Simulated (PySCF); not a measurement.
SMILES C[C@@H]1CS[C@H]1C, C5H10S

Geometry (Å), atoms numbered from 1 in this order:
```xyz
16

C     1.4886    1.0165   -0.1422
C     0.4125    0.1091    0.4292
C     0.8799   -1.3026    0.7972
S    -0.5706   -2.0856    0.0029
C    -0.6766   -0.3317   -0.5629
C    -2.0382    0.3048   -0.4107
H     1.0599    1.9707   -0.4406
H     1.9533    0.5573   -1.0128
H     2.2591    1.2011    0.6035
H    -0.0512    0.5907    1.2951
H     1.7949   -1.6062    0.2909
H     0.9505   -1.5255    1.8590
H    -0.3374   -0.2815   -1.5999
H    -2.7594   -0.1837   -1.0619
H    -1.9859    1.3603   -0.6741
H    -2.3869    0.2153    0.6159
```

Theory: TDDFT PBE0/aug-cc-pVDZ circular dichroism and optical rotation, one conformer, gas phase in PySCF. Geometry: GFN2-xTB.

States above about 6.2 eV lie in this functional's continuum (it starts at minus the energy of the highest occupied orbital, well below the true ionisation energy for most functionals) and depend on the basis.

Q: Draw the ECD and absorption spectra from the lowest 12 states, each a Gaussian of half-width 0.25 eV at 1/e height.

A: 
| E (eV) | λ (nm) | Δε (L mol⁻¹ cm⁻¹) | ε (L mol⁻¹ cm⁻¹) |
| --- | --- | --- | --- |
| 4.11 | 302 | -0.01 | 0.19 |
| 4.26 | 291 | -0.06 | 1.46 |
| 4.41 | 281 | -0.24 | 5.47 |
| 4.56 | 272 | -0.43 | 10.1 |
| 4.71 | 263 | -0.35 | 12.1 |
| 4.86 | 255 | +0.21 | 43 |
| 5.01 | 248 | +2.15 | 232 |
| 5.16 | 240 | +6.24 | 689 |
| 5.31 | 234 | +8.85 | 1210 |
| 5.46 | 227 | +6.39 | 1830 |
| 5.61 | 221 | +1.25 | 2700 |
| 5.76 | 215 | -4.57 | 2720 |
| 5.91 | 210 | -7.13 | 1630 |
| 6.06 | 205 | -3.93 | 636 |
| 6.21 | 200 | +0.10 | 420 |
| 6.36 | 195 | +0.53 | 1100 |
| 6.51 | 191 | -4.49 | 2810 |
| 6.66 | 186 | -12.33 | 4640 |
| 6.81 | 182 | -14.74 | 4420 |

Δε uses R in velocity form, ε uses f in length form. Only the states computed contribute, so the short-wavelength end is incomplete.

Time and hardware: the PySCF run behind this (16 atoms in its input) needed 78 s of wall time on one thread of Arm Neoverse V1, with a peak memory of 0.89 GiB. The host was shared with other jobs.
